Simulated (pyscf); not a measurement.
Single points on ωB97X-D3(BJ)/def2-SVP structures (PySCF, gas phase).

Problem. propyne (HC≡C–CH₃) + Br atom (Br•) → •HC=C(CH₃)–Br
Surface: doublet. Broken: none. Formed: Br–C. Give ΔE‡ and ΔE from ωB97M-D3(BJ)/def2-TZVP, relative to the separated reactants.

Solution. ΔE‡ = -2.3 kcal/mol, ΔE = -5.9 kcal/mol. Zero-point energy shifts the barrier by -0.2 kcal/mol. It is an addition, with an imaginary mode of 353i cm⁻¹. On the reactant side the descent ends in what is likely a three-electron adduct, which functionals tend to overbind, 8.5 kcal/mol under the separated species and 3.1 kcal/mol under the saddle at ωB97X-D3(BJ)/def2-TZVP. At ωB97M-D3(BJ) the saddle lies under the separated reactants, which points to a path from their complex (located at ωB97X-D3(BJ) alone). At ωB97X-D3(BJ)/def2-TZVP the barrier from the zero used here is -5.4 kcal/mol. The same reactants can also give a product of lower energy, H₃C–C•=CH–Br (no saddle found, reaction energy -9.4 kcal/mol at ωB97M-D3(BJ)/def2-TZVP, against -5.9 kcal/mol here). •HC=C(CH₃)–Br lies 22.5 kcal/mol over its isomer •H₂C–CH=CH–Br (electronic energy, ωB97M-D3(BJ)/def2-TZVP). This is the saddle that the search found; another between the same sides may lie lower. Left out: the spin-orbit lowering of Br, which is large for Br, Se, Te and I. Elements up to Kr have no core potential and no relativistic terms here.
